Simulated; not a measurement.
in.yaml

```yaml
crystal:
  periodic: [false, false, false]
  atoms:
    - {symbol: Si, position_ang: [0.000000, 0.000000, 0.231514]}
    - {symbol: Ge, position_ang: [0.000000, 0.000000, -1.958437]}
    - {symbol: H, position_ang: [0.000000, 0.000000, 1.726924]}
basis:
  gaussian: {orbitals: cc-pVTZ}
magnetization: {spin_polarized: true, initial_magnetization: 1}
correlation: {method: ccsdt_q, electrons: outside_noble_gas}
```

```sh
$ dft run in.yaml --threads 2 --pin off --events-out ev --progress --plain --max-ram 24576MiB --backend cuda --devices 0, --max-vram 18GiB
```

The program prints:

```
1021 factors; integrals over basis functions are off by at most 2.4e-7 eV
mean field evaluation 1: about -64349.8787 eV, gradient 5.9e0 eV
mean field evaluation 2: about -64349.8815 eV, gradient 5.9e0 eV
mean field evaluation 4: about -64350.4077 eV, gradient 9.9e-1 eV
mean field evaluation 8: about -64350.4245 eV, gradient 2.0e-1 eV
mean field evaluation 16: about -64350.5991 eV, gradient 1.0e-4 eV
mean field evaluation 32: about -64350.5991 eV, gradient 2.3e-6 eV
mean field evaluation 64: about -64350.4197 eV, gradient 1.0e-2 eV
mean field evaluation 96: about -64350.5815 eV, gradient 9.6e-1 eV
mean field evaluation 128: about -64350.4195 eV, gradient 4.5e-2 eV
mean field evaluation 160: about -64349.0651 eV, gradient 1.5e-1 eV
...
cycle  15  -6.30515797 eV  change    1.8e-5 eV  update   8.9e-5
cycle  16  -6.30510470 eV  change    5.3e-5 eV  update   4.2e-5
cycle  17  -6.30512902 eV  change   -2.4e-5 eV  update   1.9e-5
cycle  18  -6.30512489 eV  change    4.1e-6 eV  update   1.1e-5
cycle  19  -6.30512536 eV  change   -4.7e-7 eV  update   5.3e-6
cycle  20  -6.30512345 eV  change    1.9e-6 eV  update   3.3e-6
cycle  21  -6.30512207 eV  change    1.4e-6 eV  update   2.0e-6
cycle  22  -6.30512329 eV  change   -1.2e-6 eV  update   1.3e-6
cycle  23  -6.30512508 eV  change   -1.8e-6 eV  update   5.3e-7
cycle  24  -6.30512596 eV  change   -8.8e-7 eV  update   2.8e-7
perturbative correction -0.04122087 eV, -0.0015148390 hartree
Total energy: -64356.82720030 eV, -2365.0697769867 hartree
```

Ran on 2 threads of AMD EPYC 7R13 with a shared H100 80 GB, shared host: 27 s wall, 0.85 GiB peak host memory.
